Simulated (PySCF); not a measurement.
One of the candidates below gave these computed data.

All candidates are C4H11N.

- XPS: C1s 290.4 (×3), C1s 291.3, N1s 404.6 eV [ΔSCF SCAN, pcX-2 on the ionised atom, pcseg-1 elsewhere, spin-free X2C]
- Triplet: lowest triplet excitation (Tamm–Dancoff): 5.76 eV [TDA B3LYP/def2-SVPD]
- Valence photoelectron: vertical ionisation energy: 9.24 eV [ΔSCF B3LYP/def2-SVPD]
- Rotational structure: rotational constants A, B, C: 4.625, 4.598, 4.503 GHz [PBE0-D3(BJ)/def2-SVP]
- UV, first state: lowest singlet excitation: 5.96 eV (208 nm, f = 0.034) [TDDFT B3LYP/def2-SVPD]
- Couplings: largest of the computed one-bond spin–spin couplings (means over like bonds): 13C–1H +131.8 (×9), 15N–1H -62.8 (×2), 13C–13C +38.0 (×3), 15N–13C -3.6 Hz [B3LYP/pcJ-1, spin–dipole term left out for some pairs]
- Dipole: 1.23 D [B3LYP/def2-SVPD]
- UV, strongest line: among the 10 lowest singlet transitions: S8 at 8.39 eV (148 nm, f = 0.086) [TDDFT B3LYP/def2-SVPD]
- Polarisability: 61.7 au [B3LYP/def2-SVPD]

Gas-phase values; electronic properties from PySCF, density fitting. Levels stand in brackets. Geometry: PBE0-D3(BJ)/def2-SVP; no solvent, vibrations or thermal averaging.

Problem. Which candidate is it?
A. `CCCNC`
B. `CC(C)(C)N`
C. `CCNCC`

Solution. B. It is `CC(C)(C)N`. Numbering: `[CH3:1][C:2]([CH3:3])([CH3:4])[NH2:5]`. Its formula, C4H11N, gives 0 degrees of unsaturation, so no ring and no π bond. The couplings run between: +131.8 Hz, methyl carbon [C1] and its hydrogen (with 8 like pairs); -62.8 Hz, primary amine nitrogen [N5] and its hydrogen (with 1 like pair); +38.0 Hz, methyl carbon [C1] and sp3 carbon bound to nitrogen [C2] (with 2 like pairs); -3.6 Hz, primary amine nitrogen [N5] and sp3 carbon bound to nitrogen [C2]. The core levels belong to: C1s 290.4 eV, methyl carbon [C1/C3/C4]; C1s 291.3 eV, sp3 carbon bound to nitrogen [C2]; N1s 404.6 eV, primary amine nitrogen [N5]. One atom of each topological class was ionised and stands for its class. The first electron is taken from the HOMO, whose largest Löwdin shares are 0.63 on the primary amine nitrogen, 0.09 on the sp3 carbon bound to nitrogen and 0.09 on a methyl carbon. The optimised geometry has point group Cs and is an asymmetric top.

The others, at the same levels:
- `CCCNC` fails: its computed core binding energies are C1s 290.5, C1s 290.6, C1s 291.1, C1s 291.3, N1s 404.7 eV, rotational constant A is 18.966 GHz (against 4.625 GHz) and smallest rotational constant is 1.945 GHz (against 4.503 GHz).
- `CCNCC` fails: its computed core binding energies are C1s 290.5 (×2), C1s 291.2 (×2), N1s 404.5 eV, rotational constant A is 17.746 GHz (against 4.625 GHz) and smallest rotational constant is 1.992 GHz (against 4.503 GHz).

Each candidate is one conformer, not necessarily the lowest. The conformers computed, where there is a choice (atom-mapped SMILES and torsion angles):
- `[CH3:1][C:2]([CH3:3])([CH3:4])[NH2:5]`: H–N5–C2–C1 -58°, H–N5–C2–C1 58°
- `[CH3:1][CH2:2][CH2:3][NH:4][CH3:5]`: C1–C2–C3–N4 -177°, C2–C3–N4–C5 180°
- `[CH3:1][CH2:2][NH:3][CH2:4][CH3:5]`: C1–C2–N3–C4 180°, C2–N3–C4–C5 180°

Timing: 8 timed runs behind this (inputs of 16 atoms) took 16 to 62 s of wall time each (median 39 s), on one thread (processor not recorded). Among them: B3LYP/pcJ-1 indirect spin-spin coupling, 38 s; PBE0-D3(BJ)/def2-SVP geometry optimisation (3 runs), 31 to 62 s each; TDDFT B3LYP/def2-SVPD, 45 s. The times give a sense of scale, and aren't a controlled comparison.
